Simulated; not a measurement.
Input:

Input:
```yaml
crystal:
  periodic: [false, false, false]
  atoms:
    - {symbol: C, position_ang: [-0.45855868, 0.00781457, -0.04312394]}
    - {symbol: C, position_ang: [0.98564215, 0.08842691, -0.47904620]}
    - {symbol: N, position_ang: [1.84062454, -0.09143623, 0.37963934]}
    - {symbol: H, position_ang: [-0.90968731, -0.78662498, -0.63626255]}
    - {symbol: H, position_ang: [-0.61101935, -0.21046195, 1.01831019]}
    - {symbol: H, position_ang: [-0.89819346, 0.97776384, -0.27189705]}
basis:
  gaussian:
    orbitals: def2-TZVP
hamiltonian:
  xc: b3lyp
  dispersion: d3bj
magnetization: {spin_polarized: true, initial_magnetization: 2}
relax: {f_tol: 0.002, max_steps: 150}
```

Problem. Which total energy does the run end on?

Solution. -132.64703 Eh (unrestricted B3LYP-D3(BJ)/def2-TZVP), for triplet acetonitrile (⟨S²⟩ = 2.004) relaxed with a bent C–C–N frame. This is an excited spin state: the ground state of CH₃CN is a closed-shell singlet. The basis has 111 functions.
